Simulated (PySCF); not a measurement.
**Identify the compound**

Molecular formula: C₄H₄O₂. Simulated spectra:

¹H NMR (600 MHz, computed): δ 7.54 (dt, J = 6.4, 2.4 Hz, 1H), 6.31 (dt, J = 6.4, 3.0 Hz, 1H), 5.02 (t, J = 2.7 Hz, 2H).

¹³C{¹H} NMR (computed): δ 176.1 (C), 159.4 (CH), 132.0 (CH), 74.5 (CH2).

Theoretical values (PySCF 2.14.0 with density-fitted response routines): coordinates at the GFN2-xTB level, shielding tensors at PBE0/pcSseg-1 (GIAO), B3LYP/pcJ-1 coupling constants (without the spin–dipole term). Relativity neglected, equivalent nuclei averaged, single conformer, gas phase.

Chemical shifts δ = σref − σ; ¹H and ¹³C vs TMS, all at this level.

**Question.** Which candidate is it?
A. O=C1C=CCO1
B. O=C1CC=CO1
C. C#CC(=O)OC
D. C1=COC=CO1

**Answer.** A. 

1. Rings plus π bonds: 3 (1 ring in the answer).
2. 4 carbon signals for 4 carbons: no two carbons are equivalent.
3. Carbon types of the structure: 1 × C, 2 × CH, 1 × CH2, which accounts for all hydrogens.
4. δC 176.1: ester carbonyl carbon; lone-pair donation from the attached heteroatom keeps it upfield of a ketone carbonyl.
5. δC 159.4: β carbon of a C=C–C=O unit; conjugation with the carbonyl draws π density from the β position.
6. δC 132.0: α carbon of a C=C–C=O unit; an sp2 carbon of a C=C bond.
7. δC 74.5: allylic sp3 CH2 bonded to O; deshielded by the electronegative neighbour.
8. δH 6.31: hydrogen on an α carbon of a C=C–C=O unit; a vinylic proton, deshielded by the sp2 carbon and the C=C anisotropy.
9. The protons at 6.31 and 7.54 share a coupling of 6.4 Hz (vicinal, cis across C=C).

The others: C1=COC=CO1 would give 1 carbon signal, not 4; O=C1CC=CO1 has carbons computed at 179.8, 152.3, 112.3, 35.7; C#CC(=O)OC would give 2 signals for carbon-bound and other non-exchanging H, not 3.

Splittings below 1 Hz are ignored in the labels, and close J values are merged. Unscaled 3J(H,H) at this level run about 10 % above measured values. Shifts are as computed. Against solution values, carbons near 30 ppm lie about +3 ppm off and those near 130 ppm about +5 ppm. Of 1211 compounds with measured shifts, 218 miss one by over three times the rms of a fit or turn the order of signals round; such compounds aren't used in these exercises.

Wall times with 10 atoms in the input: PBE0/pcSseg-1 NMR shielding (4 runs), 7.9 to 10 s each; B3LYP/pcJ-1 indirect spin-spin coupling, 13 s. They ran on one thread (processor not recorded). This isn't a like-for-like benchmark.
